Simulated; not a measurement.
**How far each method lies from UCCSDT(Q) for Ga–C–NH⁺, triplet**

Geometry: that of the Ga–C–NH, quartet, kept fixed.

```tsv
atom	x (Å)	y (Å)	z (Å)
Ga	0.0000	-0.1200	2.1607
C	0.0000	-0.1096	0.3255
N	0.0000	-0.2350	-0.8779
H	0.0000	0.4646	-1.6084
```

Basis cc-pVDZ. Correlated methods freeze the noble-gas cores and the filled d shells of p-block atoms, which leaves 12 electrons in 44 orbitals. R marks a restricted (for open shells ROHF) determinant, U an unrestricted one. No spin–orbit coupling is included, and no scalar relativity.

Full CI isn't at hand for all of this; UCCSDT(Q) serves as the reference, and is uncertain by about the last step of the cluster series. The frozen core follows each run's orbitals, which can shift R against U totals by a few meV for light atoms and by up to 0.1 eV past Ca.

```
UHF ⟨S²⟩                          : 2.093
T1 diagnostic (RCCSD)             : 0.0286
largest doubles amplitude (RCCSD) : 0.077
T1 diagnostic (UCCSD)             : 0.0413
```

```csv
level,E − E(UCCSDT(Q)) (mEh),share of correlation (%),wall time
UHF,333.66,1.09,–
UMP2,39.83,88.19,–
UCCSD,16.80,95.02,–
UCCSD(T),2.57,99.24,17 s
UCCSDT,1.60,99.52,–
```

The correlation energy at UCCSDT(Q), counted from RHF, is -9.179 eV. That run took 2.1 min on 1 thread of Arm Neoverse V1, shared host.

Run but not shown, since their state or frozen core can't be matched to the reference's or they repeat it: RHF, RMP2, RCCSD, RCCSD(T), BCCD(T), RCCSDT, RCCSDT(Q).

Times hold each run's SCF and search for its determinant on a shared host, so for small cases they say little of a method's own cost; they ran on 1 thread of Arm Neoverse V1.
